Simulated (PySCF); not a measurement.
**Telling isomers of C$_{5}$H$_{10}$ apart by NMR**

PySCF calculation with PBE0-D3(BJ)/def2-SVP structure, spin–spin couplings from B3LYP/pcJ-1 (spin–dipole term left out of most H,H and C,H couplings) and GIAO PBE0/pcSseg-1 shieldings; fast rotation and ring inversion assumed for equivalent nuclei, isolated molecule, single conformer, no relativistic terms.

Referencing at the same level of theory: TMS for 1H and 13C. Multiplet labels drop J under 1 Hz and among equivalent protons, and merge close values. Unscaled 3J(H,H) run several per cent high. Vicinal couplings that depend on rotamer populations or ring flexing (ring, CH–CH, X–H and H–F types) are those of the one conformer. Shifts are as computed. Against solution values, carbons near 30 ppm lie about +2 ppm off and those near 130 ppm about +5 ppm. Of 1211 compounds with measured shifts, 218 miss one by over three times the rms of a fit or turn the order of signals round; such compounds aren't used in these exercises.

(1) Tabulate the signals of `C[C@@H]1C[C@@H]1C`, `C=CC(C)C`, `C=C(C)CC` and their relative energies.

(2) What is the quickest way to tell C[C@@H]1C[C@@H]1C from C=CC(C)C?

(3) What is the quickest way to tell C=CC(C)C from C=C(C)CC?

(4) What is the quickest way to tell C[C@@H]1C[C@@H]1C from C=C(C)CC?

Answers

(1) 
```tsv
SMILES	carbon types	δC	δH	E rel. (kcal/mol)
C[C@@H]1C[C@@H]1C	2×CH 1×CH2 2×CH3	14.7, 13.9, 11.8	1.01 (m, 6H), 0.59 (m, 1H), 0.56 (m, 2H), -0.45 (m, 1H)	3.8
C=CC(C)C	2×CH 1×CH2 2×CH3	155.9, 119.7, 38.2, 24.8	5.80 (dt, 1H), 5.31 (dd, 1H), 5.13 (dd, 1H), 2.00 (d of sept, 1H), 0.99 (d, 6H)	2.1
C=C(C)CC	1×C 2×CH2 2×CH3	156.4, 118.4, 35.6, 22.8, 15.7	5.06 (d of sext, 1H), 4.99 (dq, 1H), 1.97 (qd, 2H), 1.76 (t, 3H), 1.02 (t, 3H)	0.0
```

Energies are electronic energies at PBE0/pcSseg-1 on these geometries, without zero-point or thermal terms, each for the one conformer computed, which needn't be the lowest.

(2) Count the carbon signals: 3 against 4. The first has a three-membered-ring carbon (CH2) at 13.9 ppm, the second an alkene CH at 155.9 ppm. Their most deshielded carbons lie at 14.7 and 155.9 ppm. In the proton spectra the most deshielded non-exchanging signals are 1.01 (m, 6H) and 5.80 (dt, J = 17.9, 11.0 Hz, 1H).

(3) Count the carbon signals: 4 against 5. The first has an alkene CH at 155.9 ppm, the second a fully substituted alkene carbon (C) at 156.4 ppm. In the proton spectra the most deshielded non-exchanging signals are 5.80 (dt, J = 17.9, 11.0 Hz, 1H) and 5.06 (d of sext, J = 2.8, 1.4 Hz, 1H).

(4) Count the carbon signals: 3 against 5. The first has a three-membered-ring carbon (CH) at 11.8 ppm, the second a fully substituted alkene carbon (C) at 156.4 ppm. Their most deshielded carbons lie at 14.7 and 156.4 ppm. In the proton spectra the most deshielded non-exchanging signals are 1.01 (m, 6H) and 5.06 (d of sext, J = 2.8, 1.4 Hz, 1H).

Wall time of the runs with 15 atoms in the input: PBE0/pcSseg-1 NMR shielding (3 runs), 10 to 15 s each; B3LYP/pcJ-1 indirect spin-spin coupling (3 runs), 28 to 35 s each. They ran on one thread of Intel Xeon Platinum 8488C (where recorded). The times give a sense of scale, and aren't a controlled comparison. Some hosts were shared with other jobs.
